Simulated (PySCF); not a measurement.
# SiH2Cl (chlorosilyl radical) at NEVPT2(13,10)/STO-3G

Aim: the vertical ionisation energy of SiH2Cl (chlorosilyl radical) at NEVPT2(13,10)/STO-3G, from 2 runs. Input form: a Python script.

Program for the calculation: PySCF 2.14.0.

9 further runs of the same task are left out: 9 set aside as unsound or not needed.

## Step 1: Starting point

SiH2Cl has 4 atoms, charge 0, and is taken as a doublet. SMILES: `[SiH2]Cl`. Geometry: relaxed at GFN2-xTB.

Bond lengths: Si1–Cl2 2.022 Å, Si1–H3 1.451 Å, Si1–H4 1.451 Å. Angles: Cl2–Si1–H3 110.3°, Cl2–Si1–H4 110.2°, H3–Si1–H4 114.9°.

## Step 2: A single-point energy at NEVPT2(13,10)/STO-3G

Contents of input.py:

```python
import numpy
from pyscf import gto, scf, mp, mcscf, mrpt

mol = gto.M(
    atom='Si -0.283580 0.237700 0.131590; Cl 1.597690 -0.059610 0.811090; H -1.065000 -0.978280 0.263310; H -0.249110 0.800200 -1.205980',
    spin=1,
    basis='sto-3g',
    charge=0,
    verbose=3,
    max_memory=1860,
)

hf = mol.ROHF()
hf.conv_tol = 1e-10
hf.kernel()
if not hf.converged:
    hf = hf.newton().run(hf.mo_coeff, hf.mo_occ)

pt = mp.MP2(scf.addons.convert_to_uhf(hf)).run()
noons, natorbs = mcscf.addons.make_natural_orbitals(pt)
print('natural occupations', numpy.round(noons[:40], 4))
cas = mcscf.CASSCF(hf, 10, 13)
cas.fix_spin_(ss=0.75)
cas.natorb = True
cas.kernel(natorbs)
e_pt2 = mrpt.NEVPT(cas).kernel()
energy = cas.e_tot + e_pt2
print('E = %.10f Eh' % energy)
```

Command:

```sh
$ OMP_NUM_THREADS=1 python input.py
```

Log:

```text
converged SCF energy = -741.340226781126
E(UMP2) = -741.37600207091  E_corr = -0.0357752897832233
E(SCS-UMP2) = -741.38074495154  E_corr = -0.0405181704131493
natural occupations [2.     2.     2.     2.     2.     2.     2.     1.9998 1.9998 1.9998
 1.9997 1.9991 1.9984 1.9929 1.9899 1.9874 1.0011 0.0131 0.0099 0.009 ]
CASSCF energy = -741.389883773159
CASCI E = -741.389883773159  E(CI) = -41.1781963341128  S^2 = 0.7500000
Sr    (-1)',   E = -0.00000000000000
Si    (+1)',   E = -0.00141017290016
Sijrs (0)  ,   E = 0.00000000000000
Sijr  (+1) ,   E = -0.00000000000000
Srsi  (-1) ,   E = -0.00000000000000
Srs   (-2) ,   E = 0.00000000000000
Sij   (+2) ,   E = -0.00107369854220
Sir   (0)' ,   E = -0.00000000000000
Nevpt2 Energy = -0.002483871442361
E = -741.3923676446 Eh
```

Run time: 24 s. Hardware: 1 thread of Arm Neoverse V2, shared host; peak memory 0.16 GiB.

## Step 3: The singlet cation, same level

Contents of run.py:

```python
import numpy
from pyscf import gto, scf, mp, mcscf, mrpt

mol = gto.M(
    atom='Si -0.283580 0.237700 0.131590; Cl 1.597690 -0.059610 0.811090; H -1.065000 -0.978280 0.263310; H -0.249110 0.800200 -1.205980',
    verbose=3,
    charge=1,
    basis='sto-3g',
    max_memory=1860,
    spin=0,
)

mf = scf.RHF(mol)
mf.conv_tol = 1e-10
mf.kernel()
if not mf.converged:
    mf = mf.newton().run(mf.mo_coeff, mf.mo_occ)

pt = mp.MP2(scf.addons.convert_to_uhf(mf)).run()
noons, natorbs = mcscf.addons.make_natural_orbitals(pt)
print('natural occupations', numpy.round(noons[:40], 4))
cas = mcscf.CASSCF(mf, 10, 12)
cas.fix_spin_(ss=0.0)
cas.natorb = True
cas.kernel(natorbs)
e_pt2 = mrpt.NEVPT(cas).kernel()
etot = cas.e_tot + e_pt2
print(f'total energy: {etot:.8f} hartree')
```

Command:

```sh
$ OMP_NUM_THREADS=1 python run.py
```

Log:

```text
converged SCF energy = -741.09736356366
E(UMP2) = -741.15025255159  E_corr = -0.0528889879298713
E(SCS-UMP2) = -741.155330388946  E_corr = -0.0579668252856337
natural occupations [2.     2.     2.     2.     2.     2.     1.9999 1.9998 1.9998 1.9997
 1.9993 1.9985 1.9918 1.9853 1.9842 1.9793 0.0262 0.0141 0.0115 0.0105]
CASSCF energy = -741.170053504176
CASCI E = -741.170053504176  E(CI) = -32.2336989532459  S^2 = 0.0000000
Sr    (-1)',   E = -0.00000000000000
Si    (+1)',   E = -0.00052134871506
Sijrs (0)  ,   E = 0.00000000000000
Sijr  (+1) ,   E = -0.00000000000000
Srsi  (-1) ,   E = -0.00000000000000
Srs   (-2) ,   E = 0.00000000000000
Sij   (+2) ,   E = -0.00252219111349
Sir   (0)' ,   E = -0.00000000000000
Nevpt2 Energy = -0.003043539828551
total energy: -741.17309704 hartree
```

Wall time 26 s (1 thread of Arm Neoverse V2, shared host); peak memory 0.16 GiB.

## Step 4: Results

Level: NEVPT2(13,10)/STO-3G.

| quantity | value |
| --- | --- |
| doublet SiH2Cl: total energy | -741.39237 Eh |
| doublet SiH2Cl: dipole moment (Hartree–Fock density) | 2.95 D |
| singlet cation: total energy | -741.17310 Eh |
| singlet cation: HOMO energy (Hartree–Fock orbitals) | -17.72 eV |
| singlet cation: LUMO energy (Hartree–Fock orbitals) | -5.89 eV |
| singlet cation: HOMO–LUMO gap (Hartree–Fock orbitals) | 11.83 eV |
| vertical ionisation energy (to the singlet cation), in doubt | 5.967 eV |

**Reading.** The vertical ionisation energy comes to 5.97 eV (138 kcal/mol). Only the singlet of the ionised species was computed; a triplet could lie lower. In a minimal basis such a difference can be off by several eV, whatever the method. Mulliken charges (doublet SiH2Cl) of the mean-field density run from -0.40 on Cl2 to +0.66 on Si1; they depend strongly on the basis.
